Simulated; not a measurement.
# A relaxation, step by step

CH2F2N2 (SMILES N#N.FCF), singlet, PBE0-D4/def2-TZVP. Settings:

```yaml
hamiltonian: {xc: pbe0, dispersion: d4}
relax: {f_tol: 0.005, max_steps: 200}
```

Start (the SMILES describes the start alone):

| atom | x (Å) | y (Å) | z (Å) |
| --- | --- | --- | --- |
| N1 | -0.6967 | -0.0391 | -2.9033 |
| N2 | 0.3013 | 0.0168 | -2.4161 |
| F3 | 0.1319 | 1.0597 | 1.8631 |
| C4 | 0.0744 | 0.0091 | 1.0017 |
| F5 | 0.1524 | -1.1549 | 1.7006 |
| H6 | -0.8994 | 0.0398 | 0.4576 |
| H7 | 0.9360 | 0.0685 | 0.2964 |

| step | energy less the last (meV) | largest force component (eV/Å) |
| --- | --- | --- |
| 1 | 84.1 | 2.963 |
| 6 | 20.0 | 0.115 |
| 11 | 16.6 | 0.083 |
| 16 | 13.5 | 0.160 |
| 21 | 11.4 | 0.097 |
| 26 (rejected trial) | 12.9 | 0.955 |
| 31 | 9.5 | 0.008 |
| 36 | 9.5 | 0.076 |
| 41 | 9.1 | 0.086 |
| 46 | 8.5 | 0.056 |
| 51 | 6.3 | 0.101 |
| 56 | 3.0 | 0.129 |
| 61 (rejected trial) | 2.1 | 0.405 |
| 66 | 0.8 | 0.229 |
| 71 | 0.1 | 0.001 |
| 76 | 0.0 | 0.006 |
| 77 | 0.0 | 0.002 |

Step 11, positions (Å) and forces (eV/Å):

| atom | x | y | z | Fx | Fy | Fz |
| --- | --- | --- | --- | --- | --- | --- |
| N1 | -0.648 | -0.050 | -3.227 | 0.080 | 0.006 | 0.058 |
| N2 | 0.153 | 0.015 | -2.490 | -0.083 | -0.006 | -0.061 |
| F3 | 0.131 | 1.043 | 1.944 | -0.001 | 0.000 | 0.001 |
| C4 | 0.096 | 0.013 | 1.070 | 0.007 | -0.001 | 0.002 |
| F5 | 0.149 | -1.144 | 1.766 | -0.001 | 0.000 | -0.001 |
| H6 | -0.850 | 0.049 | 0.521 | -0.002 | 0.000 | 0.000 |
| H7 | 0.970 | 0.073 | 0.416 | 0.000 | 0.000 | 0.001 |

Step 31, positions (Å) and forces (eV/Å):

| atom | x | y | z | Fx | Fy | Fz |
| --- | --- | --- | --- | --- | --- | --- |
| N1 | -0.372 | -0.067 | -3.512 | 0.002 | 0.000 | 0.008 |
| N2 | -0.227 | -0.003 | -2.434 | -0.002 | -0.001 | -0.008 |
| F3 | 0.177 | 1.026 | 2.019 | 0.001 | -0.001 | 0.000 |
| C4 | 0.114 | 0.022 | 1.116 | 0.000 | 0.000 | 0.001 |
| F5 | 0.173 | -1.156 | 1.777 | 0.000 | 0.001 | -0.001 |
| H6 | -0.840 | 0.083 | 0.587 | 0.000 | 0.000 | 0.001 |
| H7 | 0.975 | 0.095 | 0.446 | -0.001 | 0.000 | 0.000 |

Step 46, positions (Å) and forces (eV/Å):

```
atom       x       y       z      Fx      Fy      Fz
  N1  -0.348  -0.225  -3.469   0.005   0.007   0.049
  N2  -0.234  -0.034  -2.402  -0.005  -0.009  -0.048
  F3   0.205   0.882   2.186  -0.005  -0.039  -0.045
  C4   0.110   0.074   1.104   0.004  -0.007   0.027
  F5   0.158  -1.212   1.521  -0.001   0.056  -0.018
  H6  -0.852   0.251   0.615   0.010  -0.002   0.016
  H7   0.961   0.265   0.445  -0.008  -0.006   0.018
```

Last step (77):

```json
{"atom": "N1", "x (Å)": "-0.3046", "y (Å)": "-0.7153", "z (Å)": "-3.1243"}
{"atom": "N2", "x (Å)": "-0.2264", "y (Å)": "-0.0092", "z (Å)": "-2.2986"}
{"atom": "F3", "x (Å)": "0.2316", "y (Å)": "0.3428", "z (Å)": "2.3735"}
{"atom": "C4", "x (Å)": "0.1011", "y (Å)": "0.2006", "z (Å)": "1.0358"}
{"atom": "F5", "x (Å)": "0.0807", "y (Å)": "-1.1199", "z (Å)": "0.7442"}
{"atom": "H6", "x (Å)": "-0.8477", "y (Å)": "0.6448", "z (Å)": "0.7237"}
{"atom": "H7", "x (Å)": "0.9654", "y (Å)": "0.6561", "z (Å)": "0.5455"}
```

The run took about 58 s on 4 CPU threads of an Intel Xeon Platinum 8559C (shared host).
